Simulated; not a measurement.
**TaNO (P2₁/c, No. 14)**

Method: PBEsol (plane waves, PAW).

Settings: plane-wave cutoff 520 eV, 8×8×8 k mesh, Fermi–Dirac smearing 0.01 eV, scalar-relativistic PAW data made under PBE.

Cell (relaxed at this level):

```cif
data_N4O4Ta4
_chemical_formula_sum 'Ta4 N4 O4'
_space_group_name_H-M_alt 'P 1'
_space_group_IT_number 1
_cell_length_a 4.95302
_cell_length_b 5.02317
_cell_length_c 5.17225
_cell_angle_alpha 90.000
_cell_angle_beta 99.834
_cell_angle_gamma 90.000
loop_
_space_group_symop_operation_xyz
  'x, y, z'
loop_
_atom_site_label
_atom_site_type_symbol
_atom_site_fract_x
_atom_site_fract_y
_atom_site_fract_z
_atom_site_occupancy
Ta1 Ta 0.29417 0.45376 0.71553 1
Ta2 Ta 0.70583 0.54624 0.28447 1
Ta3 Ta 0.70583 0.95376 0.78447 1
Ta4 Ta 0.29417 0.04624 0.21553 1
N1 N 0.44129 0.74400 0.98051 1
N2 N 0.55871 0.25600 0.01949 1
N3 N 0.55871 0.24400 0.51949 1
N4 N 0.44129 0.75600 0.48051 1
O1 O 0.06259 0.32678 0.34631 1
O2 O 0.93741 0.67322 0.65369 1
O3 O 0.93741 0.82678 0.15369 1
O4 O 0.06259 0.17322 0.84631 1
```

* **band gap**: 1.87 eV (on the SCF k mesh)

Spin–orbit coupling is not included.

It cost roughly 15 core-minutes of CPU time.

The program is an electronic-structure code.
